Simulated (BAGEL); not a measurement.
# HF/STO-3G (density fitting with cc-pvqz-jkfit) run of C5H12O (SMILES CCCOCC)

What is the vertical singlet–triplet gap of C5H12O at HF/STO-3G (density fitting with cc-pvqz-jkfit)? 

The results are computed with BAGEL 1.2.2.

3 further runs of the same task are left out: 3 set aside as unsound or not needed.

## 1. The system as given

C5H12O: 18 atoms, total charge 0, spin state singlet. As SMILES, `CCCOCC`. Geometry: relaxed at PBE0-D4/def2-TZVP. This is one conformer, not always the lowest.

Some bond lengths: C1–C2 1.519 Å, C2–C3 1.519 Å, C3–O4 1.406 Å, O4–C5 1.406 Å, C5–C6 1.508 Å, C1–H7 1.094 Å, C1–H8 1.094 Å, C1–H9 1.092 Å, C2–H10 1.094 Å, C2–H11 1.095 Å, C3–H12 1.102 Å, C3–H13 1.094 Å, C5–H14 1.099 Å, C5–H15 1.102 Å, C6–H16 1.092 Å, C6–H17 1.092 Å. Some angles: C1–C2–C3 111.5°, C2–C3–O4 114.3°, C3–O4–C5 114.3°, O4–C5–C6 108.5°, C1–C2–H10 109.6°, C1–C2–H11 110.4°, C3–C2–H10 110.0°, C3–C2–H11 108.4°, C2–C1–H7 111.2°, C2–C1–H8 111.3°.

## 2. A single-point energy at HF/STO-3G (density fitting with cc-pvqz-jkfit)

Contents of job.json:

```json
{ "bagel": [

{
  "title": "molecule",
  "basis": "sto-3g",
  "df_basis": "cc-pvqz-jkfit",
  "angstrom": true,
  "geometry": [
    { "atom": "C", "xyz": [      -1.699380,      -0.804050,       2.147500 ] },
    { "atom": "C", "xyz": [      -0.505310,      -0.720040,       1.212530 ] },
    { "atom": "C", "xyz": [      -0.915200,      -0.253020,      -0.173420 ] },
    { "atom": "O", "xyz": [       0.128410,      -0.249130,      -1.114870 ] },
    { "atom": "C", "xyz": [       1.036530,       0.814610,      -0.967920 ] },
    { "atom": "C", "xyz": [       2.003410,       0.782220,      -2.124230 ] },
    { "atom": "H", "xyz": [      -2.451980,      -1.500170,       1.766530 ] },
    { "atom": "H", "xyz": [      -2.181890,       0.170500,       2.264170 ] },
    { "atom": "H", "xyz": [      -1.404650,      -1.146980,       3.141150 ] },
    { "atom": "H", "xyz": [       0.242020,      -0.039470,       1.631830 ] },
    { "atom": "H", "xyz": [      -0.023740,      -1.698480,       1.119090 ] },
    { "atom": "H", "xyz": [      -1.370400,       0.748920,      -0.110820 ] },
    { "atom": "H", "xyz": [      -1.676130,      -0.930070,      -0.573880 ] },
    { "atom": "H", "xyz": [       1.583010,       0.736090,      -0.017410 ] },
    { "atom": "H", "xyz": [       0.488160,       1.769910,      -0.948680 ] },
    { "atom": "H", "xyz": [       1.471420,       0.882260,      -3.072250 ] },
    { "atom": "H", "xyz": [       2.724160,       1.598770,      -2.041480 ] },
    { "atom": "H", "xyz": [       2.551580,      -0.161880,      -2.137820 ] }
  ]
},

{
  "title": "hf",
  "charge": 0
},

{
  "title": "print",
  "file": "orbitals.molden",
  "orbitals": true
}

]}
```

Command:

```bash
$ BAGEL_NUM_THREADS=1 BAGEL job.json > job.out
```

Log:

```text
* using 1 threads per process

  ===============================================================
  ===============================================================

  *** Geometry ***

  { "atom" : "C", "xyz" : [     -3.211363,     -1.519434,      4.058187 ] },
  { "atom" : "C", "xyz" : [     -0.954898,     -1.360678,      2.291350 ] },
  { "atom" : "C", "xyz" : [     -1.729477,     -0.478139,     -0.327716 ] },
  { "atom" : "O", "xyz" : [      0.242660,     -0.470787,     -2.106799 ] },
  { "atom" : "C", "xyz" : [      1.958758,      1.539390,     -1.829104 ] },
  { "atom" : "C", "xyz" : [      3.785896,      1.478182,     -4.014213 ] },
  { "atom" : "H", "xyz" : [     -4.633571,     -2.834910,      3.338258 ] },
  { "atom" : "H", "xyz" : [     -4.123175,      0.322198,      4.278661 ] },
  { "atom" : "H", "xyz" : [     -2.654404,     -2.167478,      5.935913 ] },
  { "atom" : "H", "xyz" : [      0.457352,     -0.074587,      3.083712 ] },
  { "atom" : "H", "xyz" : [     -0.044862,     -3.209662,      2.114774 ] },
  { "atom" : "H", "xyz" : [     -2.589681,      1.415254,     -0.209419 ] },
  { "atom" : "H", "xyz" : [     -3.167427,     -1.757578,     -1.084476 ] },
  { "atom" : "H", "xyz" : [      2.991455,      1.391009,     -0.032900 ] },
  { "atom" : "H", "xyz" : [      0.922489,      3.344645,     -1.792745 ] },
  { "atom" : "H", "xyz" : [      2.780581,      1.667230,     -5.805711 ] },
  { "atom" : "H", "xyz" : [      5.147916,      3.021237,     -3.857838 ] },
  { "atom" : "H", "xyz" : [      4.821787,     -0.305909,     -4.039894 ] },

  Number of auxiliary basis functions:     1248

  Since a DF basis is specified, we compute 2- and 3-index integrals:
    o Being stored without compression. Storage requirement is 0.018 GB

  Number of basis functions:       42
  Number of electrons      :       50

    * METHOD: MOLECULE                             2.38

  *** RHF ***

  === Nuclear Repulsion ===
   253.6906919049

      * DIIS with orbital gradients will be used.

  === RHF iteration (sto-3g) ===
      0       -267.79938828          0.01109478           0.17
      1       -267.86892548          0.00303482           0.17
      2       -267.87405991          0.00069074           0.18
      3       -267.87446241          0.00005037           0.17
      4       -267.87446529          0.00001318           0.17
      5       -267.87446549          0.00000210           0.17
      6       -267.87446549          0.00000065           0.17
      7       -267.87446549          0.00000012           0.17
      8       -267.87446549          0.00000002           0.17
      9       -267.87446549          0.00000001           0.17
    * SCF iteration converged.

    * Permanent dipole moment:
           (    0.007745,    -0.313011,    -0.350641) a.u.

    * METHOD: HF                                   2.08

    * METHOD: PRINT                                0.01

  ===============================================================
```

Wall time 4.8 s (1 thread of Arm Neoverse V1, shared host); peak memory 0.15 GiB.

## 3. The triplet, same level

Contents of hf.json:

```json
{ "bagel": [

{
  "title": "molecule",
  "basis": "sto-3g",
  "df_basis": "cc-pvqz-jkfit",
  "angstrom": true,
  "geometry": [
    { "atom": "C", "xyz": [   -1.699380,   -0.804050,    2.147500 ] },
    { "atom": "C", "xyz": [   -0.505310,   -0.720040,    1.212530 ] },
    { "atom": "C", "xyz": [   -0.915200,   -0.253020,   -0.173420 ] },
    { "atom": "O", "xyz": [    0.128410,   -0.249130,   -1.114870 ] },
    { "atom": "C", "xyz": [    1.036530,    0.814610,   -0.967920 ] },
    { "atom": "C", "xyz": [    2.003410,    0.782220,   -2.124230 ] },
    { "atom": "H", "xyz": [   -2.451980,   -1.500170,    1.766530 ] },
    { "atom": "H", "xyz": [   -2.181890,    0.170500,    2.264170 ] },
    { "atom": "H", "xyz": [   -1.404650,   -1.146980,    3.141150 ] },
    { "atom": "H", "xyz": [    0.242020,   -0.039470,    1.631830 ] },
    { "atom": "H", "xyz": [   -0.023740,   -1.698480,    1.119090 ] },
    { "atom": "H", "xyz": [   -1.370400,    0.748920,   -0.110820 ] },
    { "atom": "H", "xyz": [   -1.676130,   -0.930070,   -0.573880 ] },
    { "atom": "H", "xyz": [    1.583010,    0.736090,   -0.017410 ] },
    { "atom": "H", "xyz": [    0.488160,    1.769910,   -0.948680 ] },
    { "atom": "H", "xyz": [    1.471420,    0.882260,   -3.072250 ] },
    { "atom": "H", "xyz": [    2.724160,    1.598770,   -2.041480 ] },
    { "atom": "H", "xyz": [    2.551580,   -0.161880,   -2.137820 ] }
  ]
},
{
  "title": "uhf",
  "nopen": 2
},
{
  "title": "print",
  "file": "orbitals.molden",
  "orbitals": true
}

]}
```

Command:

```bash
$ BAGEL_NUM_THREADS=1 BAGEL hf.json > hf.out
```

Log:

```text
* using 1 threads per process

  ===============================================================
  ===============================================================

  *** Geometry ***

  { "atom" : "C", "xyz" : [     -3.211363,     -1.519434,      4.058187 ] },
  { "atom" : "C", "xyz" : [     -0.954898,     -1.360678,      2.291350 ] },
  { "atom" : "C", "xyz" : [     -1.729477,     -0.478139,     -0.327716 ] },
  { "atom" : "O", "xyz" : [      0.242660,     -0.470787,     -2.106799 ] },
  { "atom" : "C", "xyz" : [      1.958758,      1.539390,     -1.829104 ] },
  { "atom" : "C", "xyz" : [      3.785896,      1.478182,     -4.014213 ] },
[... 10 lines of this table left out ...]
  { "atom" : "H", "xyz" : [      5.147916,      3.021237,     -3.857838 ] },
  { "atom" : "H", "xyz" : [      4.821787,     -0.305909,     -4.039894 ] },

  Number of auxiliary basis functions:     1248

  Since a DF basis is specified, we compute 2- and 3-index integrals:
    o Being stored without compression. Storage requirement is 0.018 GB

  Number of basis functions:       42
  Number of electrons      :       50

    * METHOD: MOLECULE                             2.35

  *** Open-shell HF ***

  === Nuclear Repulsion ===
   253.6906919049

      * DIIS with orbital gradients will be used.

  === UHF iteration (sto-3g) ===
      0       -267.35673265          0.02010942           0.33
      1       -267.47838537          0.00851595           0.34
      2       -267.50604464          0.00378465           0.33
      3       -267.51271496          0.00170872           0.33
      4       -267.51481131          0.00041277           0.32
      5       -267.51500149          0.00026160           0.32
[... 18 lines of this table left out ...]
     24       -267.51523685          0.00000002           0.32
     25       -267.51523685          0.00000001           0.33
    * SCF iteration converged.

    * S^2 (UHF) is 2.0097

    * Permanent dipole moment:
           (    0.017508,    -0.018534,    -0.013049) a.u.

    * METHOD: UHF                                  8.58

    * METHOD: PRINT                                0.01

  ===============================================================
```

It took 11 s on 1 thread of Arm Neoverse V1, shared host; peak memory 0.15 GiB.

## 4. Summary of results

At HF/STO-3G (density fitting with cc-pvqz-jkfit):

| quantity | value |
| --- | --- |
| singlet: total energy | -267.87447 Eh |
| singlet: dipole moment | 1.19 D |
| singlet: HOMO energy | -8.69 eV |
| singlet: LUMO energy | 14.77 eV |
| singlet: HOMO–LUMO gap | 23.46 eV |
| triplet: total energy | -267.51524 Eh |
| triplet: dipole moment | 0.07 D |
| triplet: ⟨S²⟩ | 2.010 |
| vertical energy of the triplet above the singlet | 9.775 eV |

What this shows: At this shape the triplet lies 9.78 eV (225 kcal/mol) above the singlet. In a minimal basis such a difference can be off by several eV, whatever the method.
